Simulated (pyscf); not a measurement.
Routes from HP=PH + silane (SiH₄)

Candidate steps break at most two bonds and form at most two. Each was searched with GFN2-xTB (tblite) first. PySCF, gas phase, ωB97X-D3(BJ)/def2-SVP geometries. MP2 and CC: frozen core, UHF for open shells. ΔMP2 is the change of the MP2 total energy from the triple- to the quadruple-zeta basis. Energies: CCSD(T)/def2-TZVPP + ΔMP2(QZVPP), kcal/mol, from the separated reactants, singlet surface; ΔG‡ with ideal gas, 1 atm, RRHO with modes under 100 cm⁻¹ raised to 100, one conformer, R ln 2 for chiral ones without a mode under 150 cm⁻¹.

| products | type | ΔE‡ | ΔE | ΔG‡ 298 K | ΔG‡ 900 K | ν‡ (cm⁻¹) |
|---|---|---|---|---|---|---|
| H₃Si–PH–PH₂ | addition across a multiple bond or ene-type step | 31.5 | -27.3 | 41.9 | 61.9 | 762i |
| H₂P–PH₂ + SiH₂ [singlet] | concerted two-bond exchange | 40.1 | +35.1 | 46.8 | 64.4 | 1065i |

Row 2: On the product side the descent ends in an adduct with a H–Si contact, 11.5 kcal/mol under the separated species and 16.9 kcal/mol under the saddle at ωB97X-D3(BJ)/def2-TZVP. 

Plain bond fissions and candidates not yet searched are not listed, and one of them may be faster. Each barrier is that of the saddle found; lower ones may exist. The CCSD(T) − MP2 part came from the unnamed code, without density fitting, on the same reference.
